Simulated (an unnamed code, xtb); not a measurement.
One start relaxed at several levels (xtb for GFN2-xTB, else the unnamed code in def2-TZVP; correlated levels with the program's default frozen cores; the unnamed code runs unrestricted): CHO (intended: SMILES [CH]=O), every atom displaced at random, sigma 0.10 A.

```xyz
3

C     -0.3453    -0.1503     0.2407
O      0.0687     0.8391    -0.7458
H      0.2766    -0.6888     0.5051
```
Charge 0, spin multiplicity 2.

Bonds are judged by distance (1.2 times the sum of covalent radii, 1.32 for bridging hydrogen, 1.5 where pieces are held stiffly; atoms across a flat four-ring of two O, N, S or halogen bridges, and doubly bridged s-block atoms, are not joined).

The multiplicity alone is fixed; the levels may sit in different spatial states.

```csv
level,first stationary point,lowering from it (kcal/mol),final structure,point group,C–O bonds (Å),C–H bonds (Å),lowest mode (cm⁻¹),"rough cost (core-s, shared machine)"
GFN2-xTB,minimum,0.0,same bonds,Cs,1.180,1.098,1046,-
HF,minimum,0.0,same bonds,Cs,1.150,1.108,1225,9
MP2,minimum,0.0,same bonds,Cs,1.181,1.120,1117,20
CCSD(T),minimum,0.0,same bonds,Cs,1.181,[?],[?],300
```

Question: Estimate the withheld CCSD(T) entries.

Answer: 
- CCSD(T), C–H bonds (Å): 1.124
- CCSD(T), lowest mode (cm⁻¹): 1119

GFN2-xTB: This xTB method has no spin polarisation; the multiplicity only sets the occupations.
HF: At the end point <S²> = 0.76.
MP2, CCSD(T): At the end point <S²> of the reference = 0.77.
